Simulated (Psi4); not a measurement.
# C2H2N2 (SMILES [H]/N=C/C#N) at BHLYP/6-311+G(d,p)

What is the energy change on altering one bond length of C2H2N2 at BHLYP/6-311+G**? 

Program for the calculation: Psi4 1.11.

2 further runs of the same task are left out: 2 set aside as unsound or not needed.

### 1 The system as given

C2H2N2 has 6 atoms, charge 0, and is taken as a singlet. SMILES: `[H]/N=C/C#N`. The coordinates come from a GFN2-xTB relaxation.

Bond lengths: N1–C2 1.145 Å, C2–C3 1.425 Å, C3–N4 1.256 Å, C3–H5 1.101 Å, N4–H6 1.017 Å. Angles: N1–C2–C3 177.4°, C2–C3–N4 120.5°, C2–C3–H5 112.8°, N4–C3–H5 126.8°, C3–N4–H6 115.9°.

### 2 The energy at BHLYP/6-311+G(d,p)

The input, input.in:

```
memory 1.6 GB

molecule m {
  0 1
  N      0.688470    -1.947810     1.152190
  C      0.404610    -0.983360     0.605210
  C      0.113160     0.238110    -0.068720
  N     -1.021350     0.433600    -0.569790
  H      0.968350     0.930790    -0.083620
  H     -1.153240     1.328670    -1.035260
  units angstrom
  symmetry c1
  no_reorient
  no_com
}

set puream true
set e_convergence 1e-09
set d_convergence 1e-08
set scf_type pk
set dft_radial_points 99
set dft_spherical_points 590

e_tot = energy("bhhlyp/6-311+G**")
```

Command:

```
$ psi4 input.in input.out -n 1
```

input.out (excerpt; [...] marks lines left out):

```text
[...]
  Running in c1 symmetry.
[...]
  Nuclear repulsion =   90.977759860018807
[...]
  Multiplicity = 1
[...]
  Nalpha       = 14
  Nbeta        = 14
[...]
    Number of basis functions: 100
[...]
   @RKS iter   1:  -186.63017256110129   -7.25511e-01   6.30336e-03 ADIIS/DIIS
[...]
   @RKS iter  12:  -186.80461011891597   -1.16813e-11   5.54194e-09 DIIS
[...]
    Orbital Energies [Eh]
    ---------------------
    Doubly Occupied:
       1A    -14.843343     2A    -14.828809     3A    -10.699998
       4A    -10.643032     5A     -1.096572     6A     -1.058506
       7A     -0.826181     8A     -0.645941     9A     -0.610173
      10A     -0.484154    11A     -0.472731    12A     -0.425409
      13A     -0.396358    14A     -0.385072
[...]
  @RKS Final Energy:  -186.80461011891597
   => Energetics <=
    Nuclear Repulsion Energy =             90.9777598600188071
    One-Electron Energy =                -431.2812039391889698
    Two-Electron Energy =                 166.6172539286076528
    DFT Exchange-Correlation Energy =     -13.1184199683534679
    Empirical Dispersion Energy =           0.0000000000000000
    VV10 Nonlocal Energy =                  0.0000000000000000
    Total Energy =                       -186.8046101189159742
[...]
 Multipole Moments:
 ------------------------------------------------------------------------------------
     Multipole            Electronic (a.u.)      Nuclear  (a.u.)        Total (a.u.)
 ------------------------------------------------------------------------------------
 L = 1.  Multiply by 2.5417464519 to convert [e a0] to [Debye]
 Dipole X            :         -0.8430731            1.1179053            0.2748322
 Dipole Y            :         25.8017788          -24.2102452            1.5915336
 Dipole Z            :        -12.3125575           11.6725737           -0.6399838
 Magnitude           :                                                    1.7372655
[...]
```

It took 12 s on 1 thread of Intel Xeon 6975P-C (Granite Rapids), shared host; peak memory 0.69 GiB.

### 3 The distorted shape, same level

The input, calc.py:

```python
import psi4

psi4.set_memory('1600 MB')
psi4.set_num_threads(1)
psi4.set_output_file('run.log', False)

geom = psi4.geometry("""
N      0.728039    -2.216342     1.291837
C      0.444179    -1.251892     0.744857
C      0.152729    -0.030422     0.070927
N     -0.981781     0.165068    -0.430143
H      1.007919     0.662258     0.056027
H     -1.153240     1.328670    -1.035260
symmetry c1
no_reorient
no_com
""")

options = {'basis': '6-311+G**', 'puream': True, 'e_convergence': 1e-09, 'd_convergence': 1e-08, 'scf_type': 'pk', 'dft_radial_points': 99, 'dft_spherical_points': 590}
psi4.set_options(options)

result, w = psi4.energy('BHHLYP', molecule=geom, return_wfn=True)
print(f'BHHLYP energy: {result:.10f} Eh')
```

Command:

```
$ python calc.py
```

run.log (excerpt; [...] marks lines left out):

```text
[...]
  Running in c1 symmetry.
[...]
  Nuclear repulsion =   89.799730628063671
[...]
  Multiplicity = 1
[...]
  Nalpha       = 14
  Nbeta        = 14
[...]
    Number of basis functions: 100
[...]
   @RKS iter   1:  -186.57043044174617   -7.89575e-01   6.22664e-03 DIIS/ADIIS
[...]
   @RKS iter  12:  -186.75946308595360   -2.10321e-12   3.52971e-09 DIIS
[...]
    Orbital Energies [Eh]
    ---------------------
    Doubly Occupied:
       1A    -14.867726     2A    -14.829939     3A    -10.698139
       4A    -10.645435     5A     -1.087932     6A     -1.054625
       7A     -0.806756     8A     -0.631572     9A     -0.568418
      10A     -0.484380    11A     -0.473446    12A     -0.425810
      13A     -0.395925    14A     -0.376847
[...]
  @RKS Final Energy:  -186.75946308595360
   => Energetics <=
    Nuclear Repulsion Energy =             89.7997306280636707
    One-Electron Energy =                -429.0098498718642759
    Two-Electron Energy =                 165.5169709820315802
    DFT Exchange-Correlation Energy =     -13.0663148241845803
    Empirical Dispersion Energy =           0.0000000000000000
    VV10 Nonlocal Energy =                  0.0000000000000000
    Total Energy =                       -186.7594630859535982
[...]
 Multipole Moments:
 ------------------------------------------------------------------------------------
     Multipole            Electronic (a.u.)      Nuclear  (a.u.)        Total (a.u.)
 ------------------------------------------------------------------------------------
 L = 1.  Multiply by 2.5417464519 to convert [e a0] to [Debye]
 Dipole X            :         -2.8621365            3.1368188            0.2746823
 Dipole Y            :         39.5024322          -37.9114474            1.5909847
 Dipole Z            :        -19.4375380           18.7977275           -0.6398105
 Magnitude           :                                                    1.7366751
[...]
```

On the terminal:

```text
BHHLYP energy: -186.7594630860 Eh
```

Run time: 12 s. Hardware: 1 thread of Intel Xeon 6975P-C (Granite Rapids), shared host; peak memory 0.68 GiB.

### 4 Summary of results

At BHLYP/6-311+G**:

```
                                                         quantity          value
                                        first shape: total energy  -186.80461 Eh
                                       first shape: dipole moment         4.42 D
                                         first shape: HOMO energy      -10.48 eV
                                         first shape: LUMO energy       -1.20 eV
                                       first shape: HOMO–LUMO gap        9.27 eV
                                    distorted shape: total energy  -186.75946 Eh
                                   distorted shape: dipole moment         4.41 D
                                     distorted shape: HOMO energy      -10.25 eV
                                     distorted shape: LUMO energy       -1.14 eV
                                   distorted shape: HOMO–LUMO gap        9.11 eV
energy change with the N4–H6 bond stretched from 1.017 to 1.323 Å       1.229 eV
```

What this shows: With the N4–H6 bond stretched from 1.017 to 1.323 Å the energy rises by 1.23 eV (119 kJ/mol). The first shape isn't relaxed at this level, so the change isn't measured from a minimum.
